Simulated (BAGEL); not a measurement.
# One shape, several levels: CH3LiS (SMILES [Li][S]C)

We compute a comparison of 5 runs (HF/STO-3G, PBE0/3-21G, B3LYP/6-31G*, B3LYP/6-31+G*) of CH3LiS. 

The calculation is run with BAGEL 1.2.2.

4 further runs of the same task are left out: 4 set aside as unsound or not needed.

### Step 1. The molecule

The species is CH3LiS (6 atoms), meant as a singlet with charge 0. As SMILES, `[Li][S]C`. The shape is that of a PBE0-D4/def2-TZVP optimisation.

Bond lengths: Li1–S2 2.134 Å, S2–C3 1.823 Å, C3–H4 1.092 Å, C3–H5 1.091 Å, C3–H6 1.092 Å. Angles: Li1–S2–C3 108.6°, S2–C3–H4 112.0°, S2–C3–H5 108.5°, S2–C3–H6 111.8°, H4–C3–H5 107.8°, H4–C3–H6 108.8°, H5–C3–H6 107.8°.

### Step 2. A single-point energy at HF/STO-3G (run 1)

Input file input.json:

```json
{ "bagel" : [

{
  "title" : "molecule",
  "basis" : "sto-3g",
  "df_basis" : "qzvpp-jkfit",
  "angstrom" : "true",
  "geometry" : [
    { "atom" : "Li", "xyz" : [   -0.494400,   -2.350700,    1.017300 ] },
    { "atom" : "S", "xyz" : [   -1.086700,   -0.738300,   -0.248500 ] },
    { "atom" : "C", "xyz" : [    0.207600,    0.544000,   -0.201600 ] },
    { "atom" : "H", "xyz" : [    1.180800,    0.155200,   -0.507000 ] },
    { "atom" : "H", "xyz" : [   -0.067000,    1.338000,   -0.897700 ] },
    { "atom" : "H", "xyz" : [    0.301800,    0.987700,    0.791300 ] }
  ]
},
{ "title" : "hf", "df" : "false" },
{ "title" : "print", "file" : "orbitals.molden", "orbitals" : "true" }

]}
```

Command:

```bash
$ BAGEL_NUM_THREADS=1 BAGEL input.json > input.out
```

The log of the run:

```text
* using 1 threads per process

  ===============================================================
  ===============================================================

  *** Geometry ***

  { "atom" : "Li", "xyz" : [     -0.934281,     -4.442179,      1.922418 ] },
  { "atom" : "S", "xyz" : [     -2.053565,     -1.395185,     -0.469597 ] },
  { "atom" : "C", "xyz" : [      0.392307,      1.028011,     -0.380969 ] },
  { "atom" : "H", "xyz" : [      2.231389,      0.293285,     -0.958091 ] },
  { "atom" : "H", "xyz" : [     -0.126612,      2.528454,     -1.696407 ] },
  { "atom" : "H", "xyz" : [      0.570319,      1.866482,      1.495340 ] },

  Number of auxiliary basis functions:      308

  Since a DF basis is specified, we compute 2- and 3-index integrals:
    o Being stored without compression. Storage requirement is 0.001 GB

  Number of basis functions:       22
  Number of electrons      :       28

    * METHOD: MOLECULE                             0.05

  *** RHF ***

  === Nuclear Repulsion ===
    64.1131714385

      * DIIS with orbital gradients will be used.

  === RHF iteration (sto-3g) ===
      0       -439.57581065          0.02751544           0.02
      1       -439.67376907          0.00599086           0.02
      2       -439.68569104          0.00262044           0.02
[... 10 lines of this table left out ...]
     13       -439.68985801          0.00000001           0.01
    * SCF iteration converged.

    * Permanent dipole moment:
           (   -0.504016,     0.994970,    -0.858733) a.u.

    * METHOD: HF                                   0.27

    * METHOD: PRINT                                0.00

  ===============================================================
```

Wall time 0.5 s (1 thread of AMD EPYC 9R45 (Zen 5), shared host).

### Step 3. The energy at PBE0/3-21G (density fitting with qzvpp-jkfit) (run 2)

Input file calc.json:

```json
{ "bagel": [

{
  "title": "molecule",
  "basis": "3-21g",
  "df_basis": "qzvpp-jkfit",
  "angstrom": true,
  "geometry": [
    { "atom": "Li", "xyz": [      -0.494400,      -2.350700,       1.017300 ] },
    { "atom": "S", "xyz": [      -1.086700,      -0.738300,      -0.248500 ] },
    { "atom": "C", "xyz": [       0.207600,       0.544000,      -0.201600 ] },
    { "atom": "H", "xyz": [       1.180800,       0.155200,      -0.507000 ] },
    { "atom": "H", "xyz": [      -0.067000,       1.338000,      -0.897700 ] },
    { "atom": "H", "xyz": [       0.301800,       0.987700,       0.791300 ] }
  ]
},

{
  "title": "ks",
  "xc_func": "pbe0"
},

{
  "title": "print",
  "file": "orbitals.molden",
  "orbitals": true
}

]}
```

Command:

```bash
$ BAGEL_NUM_THREADS=1 BAGEL calc.json > calc.out
```

The log of the run:

```text
* using 1 threads per process

  ===============================================================
  ===============================================================

  *** Geometry ***

[... 19 lines left out ...]
    * Removing 10160 points whose weight is below 1.00e-10
[... 2 lines left out ...]
  === Nuclear Repulsion ===
    64.1131714385

       - DIIS with orbital gradients will be used.

  === KS iteration (pbe0 / 3-21g) ===
      0       -423.56622006          0.16369170           0.08
      1       -416.27781459          0.11660613           0.06
      2       -425.41157019          0.17355649           0.05
[... 14 lines of this table left out ...]
     17       -443.20142911          0.00000000           0.05
    * SCF iteration converged.

    * Permanent dipole moment:
           (   -1.075093,     1.724616,    -1.615110) a.u.

    * METHOD: KS                                   1.08

    * METHOD: PRINT                                0.00

  ===============================================================
```

Run time: 1.3 s. Hardware: 1 thread of AMD EPYC 9R45 (Zen 5), shared host.

Run 3 isn't shown in full; the table further down has it.

### Step 4. The energy at B3LYP/6-31G(d) (density fitting with qzvpp-jkfit, Cartesian functions) (run 4)

Input file input.json:

```json
{ "bagel" : [

{
  "title" : "molecule",
  "basis" : "6-31gs.json",
  "df_basis" : "qzvpp-jkfit",
  "angstrom" : "false",
  "cartesian" : "true",
  "geometry" : [
    { "atom" : "Li", "xyz" : [    -0.93428060,    -4.44217920,     1.92241839 ] },
    { "atom" : "S", "xyz" : [    -2.05356538,    -1.39518480,    -0.46959694 ] },
    { "atom" : "C", "xyz" : [     0.39230714,     1.02801101,    -0.38096879 ] },
    { "atom" : "H", "xyz" : [     2.23138861,     0.29328549,    -0.95809115 ] },
    { "atom" : "H", "xyz" : [    -0.12661165,     2.52845355,    -1.69640714 ] },
    { "atom" : "H", "xyz" : [     0.57031934,     1.86648249,     1.49534028 ] }
  ]
},

{
  "title" : "ks",
  "xc_func" : "b3lyp"
},

{
  "title" : "print",
  "file" : "orbitals.molden",
  "orbitals" : "true"
}

]}
```

The basis set 6-31G* is read from a file made from the Basis Set Exchange's data (not shown).

Command:

```bash
$ BAGEL_NUM_THREADS=1 BAGEL input.json > input.out
```

The log of the run:

```text
* using 1 threads per process

  ===============================================================
  ===============================================================

  Cartesian basis functions are used
  *** Geometry ***

[... 19 lines left out ...]
    * Removing 10160 points whose weight is below 1.00e-10
[... 2 lines left out ...]
  === Nuclear Repulsion ===
    64.1131714955

       - DIIS with orbital gradients will be used.

  === KS iteration (b3lyp / 6-31gs.json) ===
      0       -405.96273127          0.14061460           0.11
      1       -341.35755217          0.28155669           0.10
      2       -402.70309552          0.08259744           0.11
[... 19 lines of this table left out ...]
     22       -445.65276998          0.00000000           0.11
    * SCF iteration converged.

    * Permanent dipole moment:
           (   -0.982614,     1.674868,    -1.532175) a.u.

    * METHOD: KS                                   2.65

    * METHOD: PRINT                                0.00

  ===============================================================
```

It took 2.9 s on 1 thread of AMD EPYC 9R45 (Zen 5), shared host.

### Step 5. The energy at B3LYP/6-31+G(d) (density fitting with qzvpp-jkfit, spherical functions) (run 5)

Input file input.json:

```json
{ "bagel": [

{
  "title": "molecule",
  "basis": "6-31+gs.json",
  "df_basis": "qzvpp-jkfit",
  "angstrom": true,
  "geometry": [
    { "atom": "Li", "xyz": [      -0.494400,      -2.350700,       1.017300 ] },
    { "atom": "S", "xyz": [      -1.086700,      -0.738300,      -0.248500 ] },
    { "atom": "C", "xyz": [       0.207600,       0.544000,      -0.201600 ] },
    { "atom": "H", "xyz": [       1.180800,       0.155200,      -0.507000 ] },
    { "atom": "H", "xyz": [      -0.067000,       1.338000,      -0.897700 ] },
    { "atom": "H", "xyz": [       0.301800,       0.987700,       0.791300 ] }
  ]
},

{ "title": "ks", "xc_func": "b3lyp" },

{ "title": "print", "file": "orbitals.molden", "orbitals": true }

]}
```

The basis set 6-31+G* is read from a file made from the Basis Set Exchange's data (not shown).

Command:

```bash
$ BAGEL_NUM_THREADS=1 BAGEL input.json > input.out
```

The log of the run:

```text
* using 1 threads per process

  ===============================================================
  ===============================================================

  *** Geometry ***

[... 19 lines left out ...]
    * Removing 10160 points whose weight is below 1.00e-10
[... 2 lines left out ...]
  === Nuclear Repulsion ===
    64.1131714385

       - DIIS with orbital gradients will be used.

  === KS iteration (b3lyp / 6-31+gs.json) ===
      0       -409.46705138          0.14612490           0.13
      1       -426.92642777          0.14316856           0.12
      2       -421.77143996          0.12057520           0.12
[... 13 lines of this table left out ...]
     16       -445.65306261          0.00000001           0.11
    * SCF iteration converged.

    * Permanent dipole moment:
           (   -1.025734,     1.756767,    -1.604356) a.u.

    * METHOD: KS                                   2.29

    * METHOD: PRINT                                0.01

  ===============================================================
```

Wall time 2.5 s (1 thread of AMD EPYC 9R45 (Zen 5), shared host); peak memory 0.25 GiB.

### Step 6. Overview of the runs

```csv
run,level,integral approximation,Cartesian functions,energy (Eh),dipole moment (D),HOMO energy (eV),LUMO energy (eV),wall time
1,HF/STO-3G,none,no,-439.689858,3.58,-5.58,2.35,0.5 s
2,PBE0/3-21G (density fitting with qzvpp-jkfit),qzvpp-jkfit,no,-443.201429,6.60,-5.10,-1.44,1.3 s
3,"B3LYP/6-31G* (density fitting with qzvpp-jkfit, spherical functions)",qzvpp-jkfit,no,-445.649097,6.28,-4.82,-1.53,1.7 s
4,"B3LYP/6-31G* (density fitting with qzvpp-jkfit, Cartesian functions)",qzvpp-jkfit,yes,-445.652770,6.29,-4.82,-1.52,2.9 s
5,"B3LYP/6-31+G* (density fitting with qzvpp-jkfit, spherical functions)",qzvpp-jkfit,no,-445.653063,6.59,-4.96,-1.60,2.5 s
```

### Step 7. Outcome

```
            quantity          value
 run 5: total energy  -445.65306 Eh
run 5: dipole moment         6.59 D
  run 5: HOMO energy       -4.96 eV
  run 5: LUMO energy       -1.60 eV
run 5: HOMO–LUMO gap        3.36 eV
```

What this shows: The dipole moment (its size) runs from 3.58 D (HF/STO-3G) to 6.60 D (PBE0/3-21G). The two ends differ in method and basis. The HOMO–LUMO gap runs from 3.29 eV (B3LYP/6-31G*) to 7.93 eV (HF/STO-3G). Totals of different functionals can't be ranked against each other. In run 1 the basis is minimal, so the values are rough. All runs together took 8.9 s, the longest 2.9 s.
